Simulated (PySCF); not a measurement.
Species: 1,3-dithiolane, C3H6S2.
Bonds: C1–C2, C2–S3, S3–C4, C4–S5, C1–S5. Hydrogens: H6, H7 on C1; H8, H9 on C2; H10, H11 on C4.

The same species was optimised twice, with GFN2-xTB and with PBE0-D3(BJ)/def2-SVP (PySCF), and the same property calculations (PySCF, gas phase) were run on both structures.

```csv
coordinate,GFN2-xTB,PBE0-D3(BJ)/def2-SVP,change
C2–S3 (Å),1.833,1.816,-0.017
C4–S5 (Å),1.805,1.821,+0.016
C1–H7 (Å),1.088,1.101,+0.013
C4–H11 (Å),1.087,1.100,+0.013
C2–H9 (Å),1.089,1.102,+0.013
C4–H10 (Å),1.090,1.100,+0.010
C1–H6 (Å),1.091,1.101,+0.010
C2–H8 (Å),1.091,1.101,+0.010
C1–S5 (Å),1.819,1.813,-0.006
S3–C4 (Å),1.832,1.828,-0.004
C1–C2 (Å),1.512,1.515,+0.003
C1–S5–C4 (°),91.8,95.6,+3.8
S3–C2–H8 (°),107.4,110.7,+3.3
S5–C1–H6 (°),108.3,110.9,+2.6
S5–C4–H11 (°),109.3,107.4,-1.9
S3–C4–H11 (°),109.2,110.9,+1.7
H10–C4–H11 (°),110.5,109.0,-1.5
S5–C4–H10 (°),109.8,111.2,+1.4
C1–C2–S3 (°),108.7,107.5,-1.2
```

Rotational constants: A = 5332, B = 3028, C = 2104 MHz (GFN2-xTB) against A = 5344, B = 3014, C = 2072 MHz (PBE0-D3(BJ)/def2-SVP). Atoms that the bonding makes alike are paired by their places after alignment.

On the GFN2-xTB structure: lowest singlet, TDDFT (eV) 4.85 [PBE0/def2-SVPD]; lowest triplet, Tamm–Dancoff (eV) 4.43 [PBE0/def2-SVPD]; isotropic polarisability (au) 74.0 [PBE0/def2-SVPD]; HOMO (eV) -6.53 [PBE0/def2-SVPD]; LUMO (eV) -0.19 [PBE0/def2-SVPD]; dipole (D) 1.42 [PBE0/def2-SVPD]; HOMO (eV) -6.52 [PBE0/pcSseg-1]; LUMO (eV) 0.05 [PBE0/pcSseg-1]; dipole (D) 1.43 [PBE0/pcSseg-1]; GIAO shielding of C1/C2 (mean) (ppm) 143.2 [PBE0/pcSseg-1]; GIAO shielding of S3/S5 (mean) (ppm) 455.5 [PBE0/pcSseg-1]; GIAO shielding of C4 (ppm) 143.4 [PBE0/pcSseg-1].

**Question.** What do these properties become on the PBE0-D3(BJ)/def2-SVP structure?

**Answer.** 
```csv
property,level,on GFN2-xTB,on PBE0-D3(BJ)/def2-SVP,change
"lowest singlet, TDDFT (eV)",PBE0/def2-SVPD,4.85,4.78,-0.07
"lowest triplet, Tamm–Dancoff (eV)",PBE0/def2-SVPD,4.43,4.36,-0.07
isotropic polarisability (au),PBE0/def2-SVPD,74.0,74.4,+0.4
HOMO (eV),PBE0/def2-SVPD,-6.53,-6.50,+0.03
LUMO (eV),PBE0/def2-SVPD,-0.19,-0.23,-0.04
dipole (D),PBE0/def2-SVPD,1.42,1.13,-0.29
"energy, GFN2-xTB geometry as zero (kcal/mol)",PBE0/def2-SVPD,0.0,-0.5,-0.5
HOMO (eV),PBE0/pcSseg-1,-6.52,-6.51,+0.01
LUMO (eV),PBE0/pcSseg-1,0.05,0.02,-0.03
dipole (D),PBE0/pcSseg-1,1.43,1.12,-0.31
"energy, GFN2-xTB geometry as zero (kcal/mol)",PBE0/pcSseg-1,0.0,-0.4,-0.4
GIAO shielding of C1/C2 (mean) (ppm),PBE0/pcSseg-1,143.2,141.3,-1.9
GIAO shielding of S3/S5 (mean) (ppm),PBE0/pcSseg-1,455.5,470.3,+14.8
GIAO shielding of C4 (ppm),PBE0/pcSseg-1,143.4,144.3,+0.9
```

The heavy atoms differ by 0.131 Å rms after alignment (one structure mirrored). Among all bonds C2–S3 and C4–S5 change most and about equally (-0.017 to +0.016 Å). Changes are differences of the printed values. Neither structure is proved a minimum here.

Wall-clock times with 11 atoms in the input: PBE0/pcSseg-1 NMR shielding (2 runs), 8.2 to 10 s each; PBE0-D3(BJ)/def2-SVP geometry optimisation, 27 s; TDDFT PBE0/def2-SVPD (2 runs), 13 to 42 s each. They ran on one thread of Arm Neoverse V2 (where recorded). Each time covers all that its run computed. Some hosts were shared with other jobs.
